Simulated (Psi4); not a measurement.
# CH3LiS (SMILES [Li][S]C) at HF/def2-QZVPP (density fitting, sweep point 6)

Aim: the vertical ionisation energy of CH3LiS at HF/def2-QZVPP (density fitting, sweep point 6), from 2 runs. 

The calculation is run with Psi4 1.11.

## 1. The system as given

The species is CH3LiS (6 atoms), meant as a singlet with charge 0. As SMILES, `[Li][S]C`. Geometry: relaxed at PBE0-D4/def2-TZVP.

Bond lengths: Li1–S2 2.134 Å, S2–C3 1.823 Å, C3–H4 1.092 Å, C3–H5 1.091 Å, C3–H6 1.092 Å. Angles: Li1–S2–C3 108.6°, S2–C3–H4 112.0°, S2–C3–H5 108.5°, S2–C3–H6 111.8°, H4–C3–H5 107.8°, H4–C3–H6 108.8°, H5–C3–H6 107.8°.

## 2. A single-point energy at HF/def2-QZVPP (density fitting, sweep point 6)

File job.in:

```
memory 1.6 GB

molecule geom {
  Li    -0.494400    -2.350700     1.017300
  S     -1.086700    -0.738300    -0.248500
  C      0.207600     0.544000    -0.201600
  H      1.180800     0.155200    -0.507000
  H     -0.067000     1.338000    -0.897700
  H      0.301800     0.987700     0.791300
  symmetry c1
}

set basis def2-QZVPP
set puream true
set scf_type df

energy_value, wavefunction = energy("hf", return_wfn=True)
```

Started as:

```
$ psi4 -i job.in -o job.out -n 1
```

job.out:

```text
Psi4 1.11 release

   => Loading Basis Set <=

    Name: DEF2-QZVPP
    Role: ORBITAL
    Keyword: BASIS

         ---------------------------------------------------------
                                   SCF
                              RHF Reference
                        1 Threads,   1525 MiB Core
         ---------------------------------------------------------

  ==> Geometry <==

    Molecular point group: c1
    Full point group: C1

    Geometry (in Angstrom), charge = 0, multiplicity = 1:

       Center              X                  Y                   Z               Mass
    ------------   -----------------  -----------------  -----------------  -----------------
         LI           0.140554651630    -1.775467730751     1.088489945231     7.016003436600
         S           -0.451745348370    -0.163067730751    -0.177310054769    31.972071174400
         C            0.842554651630     1.119232269249    -0.130410054769    12.000000000000
         H            1.815754651630     0.730432269249    -0.435810054769     1.007825032230
         H            0.567954651630     1.913232269249    -0.826510054769     1.007825032230
         H            0.936754651630     1.562932269249     0.862489945231     1.007825032230

  Running in c1 symmetry.

  Rotational constants: A =      0.86399  B =      0.29252  C =      0.22791 [cm^-1]
  Rotational constants: A =  25901.84861  B =   8769.39244  C =   6832.65342 [MHz]
  Nuclear repulsion =   64.113171438526038

  Charge       = 0
  Multiplicity = 1
  Electrons    = 28
  Nalpha       = 14
  Nbeta        = 14

  ==> Algorithm <==

  SCF Algorithm Type is DF.
  DIIS enabled.
  MOM disabled.
  Fractional occupation disabled.
  Guess Type is SAD.
  Energy threshold   = 1.00e-06
  Density threshold  = 1.00e-06
  Integral threshold = 1.00e-12

  ==> Primary Basis <==

  Basis Set: DEF2-QZVPP
    Blend: DEF2-QZVPP
    Number of shells: 82
    Number of basis functions: 252
    Number of Cartesian functions: 303
    Spherical Harmonics?: true
    Max angular momentum: 4

   => Loading Basis Set <=

    Name: (DEF2-QZVPP AUX)
    Role: JKFIT
    Keyword: DF_BASIS_SCF

  ==> Integral Setup <==

  DFHelper Memory: AOs need 0.157 GiB; user supplied 1.118 GiB.
  SCF_SUBTYPE=INCORE selected. In-core MEM_DF algorithm will be used.
  Using in-core AOs.

  ==> MemDFJK: Density-Fitted J/K Matrices <==

    J tasked:                   Yes
    K tasked:                   Yes
    wK tasked:                   No
    Memory [MiB]:              1144
    Algorithm:                 Core
    Schwarz Cutoff:           1E-12
    Mask sparsity (%):       1.5432
    Fitting Condition:        1E-10

   => Auxiliary Basis Set <=

  Basis Set: (DEF2-QZVPP AUX)
    Blend: DEF2-UNIVERSAL-JKFIT
    Number of shells: 98
    Number of basis functions: 308
    Number of Cartesian functions: 364
    Spherical Harmonics?: true
    Max angular momentum: 4

  Minimum eigenvalue in the overlap matrix is 1.1770413533E-04.
  Reciprocal condition number of the overlap matrix is 1.2721055339E-05.
    Using symmetric orthogonalization.

  ==> Pre-Iterations <==

  SCF Guess: Superposition of Atomic Densities via on-the-fly atomic UHF (no occupation information).

   -------------------------
    Irrep   Nso     Nmo
   -------------------------
     A        252     252
   -------------------------
    Total     252     252
   -------------------------

  ==> Iterations <==

                           Total Energy        Delta E     RMS |[F,P]|

   @DF-RHF iter SAD:  -443.95952468006357   -4.43960e+02   0.00000e+00
   @DF-RHF iter   1:  -444.56377008858834   -6.04245e-01   1.70034e-03 ADIIS/DIIS
   @DF-RHF iter   2:  -444.64546597711507   -8.16959e-02   7.51638e-04 ADIIS/DIIS
   @DF-RHF iter   3:  -444.66016470859256   -1.46987e-02   1.27557e-04 ADIIS/DIIS
   @DF-RHF iter   4:  -444.66117430290615   -1.00959e-03   4.58798e-05 DIIS
   @DF-RHF iter   5:  -444.66131353540322   -1.39232e-04   1.17891e-05 DIIS
   @DF-RHF iter   6:  -444.66132419021784   -1.06548e-05   3.41322e-06 DIIS
   @DF-RHF iter   7:  -444.66132562574518   -1.43553e-06   1.15851e-06 DIIS
   @DF-RHF iter   8:  -444.66132580334357   -1.77598e-07   3.27017e-07 DIIS
  Energy and wave function converged.

  ==> Post-Iterations <==

    Orbital Energies [Eh]
    ---------------------

    Doubly Occupied:

       1A    -91.853263     2A    -11.211461     3A     -8.855993
       4A     -6.537813     5A     -6.536775     6A     -6.536611
       7A     -2.466050     8A     -0.960913     9A     -0.770976
      10A     -0.541459    11A     -0.540590    12A     -0.427009
      13A     -0.306286    14A     -0.283483

    Virtual:

      15A     -0.009565    16A      0.030895    17A      0.038170
      18A      0.057623    19A      0.073320    20A      0.118452
      21A      0.125060    22A      0.150959    23A      0.180250
      24A      0.186289    25A      0.196467    26A      0.207058
      27A      0.228809    28A      0.236419    29A      0.251402
      30A      0.257872    31A      0.286374    32A      0.290057
      33A      0.301175    34A      0.311213    35A      0.338081
      36A      0.363355    37A      0.366679    38A      0.425315
      39A      0.426809    40A      0.436982    41A      0.473807
      42A      0.478950    43A      0.488420    44A      0.492784
      45A      0.541142    46A      0.547213    47A      0.551322
      48A      0.577131    49A      0.586779    50A      0.599061
      51A      0.606775    52A      0.668351    53A      0.685628
      54A      0.692260    55A      0.697002    56A      0.709071
      57A      0.761341    58A      0.770394    59A      0.773210
      60A      0.816137    61A      0.824139    62A      0.836195
      63A      0.864129    64A      0.890566    65A      0.903864
      66A      0.956281    67A      0.973126    68A      0.983647
      69A      1.009364    70A      1.017150    71A      1.025992
      72A      1.092752    73A      1.140077    74A      1.153576
      75A      1.162397    76A      1.206340    77A      1.222543
      78A      1.225934    79A      1.280186    80A      1.305933
      81A      1.334212    82A      1.389627    83A      1.402971
      84A      1.427293    85A      1.442324    86A      1.461872
      87A      1.472448    88A      1.511405    89A      1.533083
      90A      1.617451    91A      1.623444    92A      1.635014
      93A      1.645775    94A      1.701198    95A      1.737263
      96A      1.878621    97A      1.894875    98A      1.955317
      99A      2.079368   100A      2.116413   101A      2.171098
     102A      2.181117   103A      2.198873   104A      2.253955
     105A      2.270345   106A      2.311761   107A      2.334829
     108A      2.369467   109A      2.417666   110A      2.465988
     111A      2.489742   112A      2.515152   113A      2.569167
     114A      2.582178   115A      2.617266   116A      2.732040
     117A      2.745764   118A      2.856158   119A      2.866435
     120A      2.880107   121A      3.022405   122A      3.036818
     123A      3.057775   124A      3.066626   125A      3.086865
     126A      3.095710   127A      3.135345   128A      3.193339
     129A      3.228825   130A      3.261065   131A      3.294512
     132A      3.315121   133A      3.360596   134A      3.400245
     135A      3.426804   136A      3.434961   137A      3.462605
     138A      3.470297   139A      3.531854   140A      3.621109
     141A      3.649064   142A      3.715412   143A      3.731737
     144A      3.740039   145A      3.792127   146A      3.821371
     147A      3.830738   148A      3.832582   149A      3.875876
     150A      3.966810   151A      3.997032   152A      4.042301
     153A      4.056917   154A      4.138224   155A      4.156673
     156A      4.183373   157A      4.187025   158A      4.311205
     159A      4.319446   160A      4.357253   161A      4.422367
     162A      4.574125   163A      4.609026   164A      5.112098
     165A      5.688618   166A      5.695705   167A      5.779731
     168A      6.025817   169A      6.028505   170A      6.160280
     171A      6.176829   172A      6.189739   173A      6.201831
     174A      6.209859   175A      6.248894   176A      6.288381
     177A      6.305102   178A      6.427936   179A      6.445798
     180A      6.479778   181A      6.541928   182A      6.563067
     183A      6.603024   184A      6.636238   185A      6.749875
     186A      6.765716   187A      6.887374   188A      6.927639
     189A      6.962496   190A      6.992038   191A      7.069814
     192A      7.164350   193A      7.172516   194A      7.390331
     195A      7.397292   196A      7.524737   197A      7.763294
     198A      7.770467   199A      7.787194   200A      7.831281
     201A      7.835800   202A      7.984560   203A      8.018310
     204A      8.032477   205A      8.051625   206A      8.122743
     207A      8.134110   208A      8.138170   209A      8.163242
     210A      8.164492   211A      8.508473   212A      8.718925
     213A      8.722763   214A      8.735004   215A      8.737417
     216A      8.766568   217A      8.771627   218A      8.794673
     219A      8.798000   220A      8.871160   221A      8.990628
     222A      9.220428   223A      9.235289   224A      9.256412
     225A      9.293462   226A      9.310792   227A      9.461692
     228A      9.473250   229A      9.607871   230A      9.653038
     231A     10.015936   232A     10.079403   233A     10.119548
     234A     10.165642   235A     10.272253   236A     10.282689
     237A     10.300926   238A     10.485648   239A     10.675841
     240A     10.682040   241A     10.937499   242A     12.167988
     243A     12.215407   244A     13.575043   245A     25.530532
     246A     29.815221   247A     30.127866   248A     30.202541
     249A     30.547952   250A     85.836037   251A    150.462247
     252A    455.549536

    Final Occupation by Irrep:
              A
    DOCC [    14 ]
    NA   [    14 ]
    NB   [    14 ]

  @DF-RHF Final Energy:  -444.66132580334357

   => Energetics <=

    Nuclear Repulsion Energy =             64.1131714385260381
    One-Electron Energy =                -741.8918542339233682
    Two-Electron Energy =                 233.1173569920537716
    Total Energy =                       -444.6613258033435727

Computation Completed

Properties will be evaluated at   0.000000,   0.000000,   0.000000 [a0]

Properties computed using the SCF density matrix

 Multipole Moments:

 ------------------------------------------------------------------------------------
     Multipole            Electronic (a.u.)      Nuclear  (a.u.)        Total (a.u.)
 ------------------------------------------------------------------------------------

 L = 1.  Multiply by 2.5417464519 to convert [e a0] to [Debye]
 Dipole X            :         -1.9345636            2.9659823            1.0314187
 Dipole Y            :         -7.5140067            5.6436738           -1.8703329
 Dipole Z            :          3.0978433           -1.4244407            1.6734027
 Magnitude           :                                                    2.7133459

 ------------------------------------------------------------------------------------

	total time  =          2 seconds =       0.03 minutes

    Psi4 run time: 0:00:02.62
```

It took 3.6 s on 1 thread of Intel Xeon 6975P-C (Granite Rapids), shared host; peak memory 0.4 GiB.

[end of part 1 of 2]
